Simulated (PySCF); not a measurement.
Isomers of C4H7FO.

All values: PBE0/def2-SVPD (PySCF) at GFN2-xTB geometries, gas phase, one conformer each. Core orbitals are frozen in the response; Δα² is half the sum of the squared differences of the principal polarisabilities.

Question: Rank by dipole moment, highest first.
A. `[CH3:1][C:2]([CH3:3])([F:4])[CH:5]=[O:6]` with C1–C2–C5–O6 68°
B. `[CH3:1][C:2](=[O:3])[CH2:4][CH2:5][F:6]` with C1–C2–C4–C5 -94°, C2–C4–C5–F6 70°
C. `[CH2:1]=[CH:2][CH2:3][O:4][CH2:5][F:6]` with C1–C2–C3–O4 -137°, C2–C3–O4–C5 178°, C3–O4–C5–F6 68°

Answer: B (2.38 D), C (1.63 D), A (1.45 D).

All values together:

| SMILES | μ (D) | HOMO (eV) | LUMO (eV) | α (Å³) | Δα (Å³) |
| --- | --- | --- | --- | --- | --- |
| CC(C)(F)C=O | 1.45 | -7.79 | -1.25 | 7.78 | 0.70 |
| CC(=O)CCF | 2.38 | -7.42 | -0.69 | 7.81 | 1.61 |
| C=CCOCF | 1.63 | -7.84 | -0.03 | 8.36 | 3.97 |
| CC[C@@H](F)C=O | 1.52 | -7.86 | -1.31 | 7.85 | 2.10 |

Conformers: `[CH3:1][C:2]([CH3:3])([F:4])[CH:5]=[O:6]` with C1–C2–C5–O6 68°; `[CH3:1][C:2](=[O:3])[CH2:4][CH2:5][F:6]` with C1–C2–C4–C5 -94°, C2–C4–C5–F6 70°; `[CH2:1]=[CH:2][CH2:3][O:4][CH2:5][F:6]` with C1–C2–C3–O4 -137°, C2–C3–O4–C5 178°, C3–O4–C5–F6 68°; `[CH3:1][CH2:2][C@@H:3]([F:4])[CH:5]=[O:6]` with C1–C2–C3–F4 66°, C2–C3–C5–O6 56°.

Cost: 4 timed runs behind this (TDDFT PBE0/def2-SVPD; inputs of 13 atoms) took 14 to 40 s of wall time each, on one thread of various Arm Neoverse and Intel Xeon processors. The hosts were shared with other jobs.
